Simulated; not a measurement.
Spectroscopic constants of SiO, closed-shell singlet (the spin of the measured ground state).

D_e counts from the fitted minimum to each atom's lowest state at the same level, without counterpoise. The singlet is restricted.

Correlated levels freeze the cores. CBS(a, b) extrapolates the correlation energy as X⁻³ and adds the Hartree–Fock energy of set b.

Run with an electronic-structure code (Gaussian orbitals). Values without a source in brackets are computed.

| level | bond energy D_e (kJ/mol) |
|---|---|
| B97M-V/def2-TZVPP | 792.7 |
| B3LYP/def2-TZVPP | 782.9 |
| CAM-B3LYP/def2-TZVPP | 786.6 |
| wB97M-V/def2-TZVPP | 804.9 |
| B2PLYP/def2-TZVPP | 794.4 |
| CCSD/def2-TZVPP | (withheld) |
| CCSD/def2-QZVPP | 752.6 |
| CCSD(T)/def2-TZVPP | 765.9 |
| CCSD(T)/CBS(def2-TZVPP, def2-QZVPP) | 798.5 |

**Question.** Fill in the missing entries.

**Answer.** 
- CCSD/def2-TZVPP, bond energy D_e (kJ/mol): 733.7

The program is a code for electronic structure.
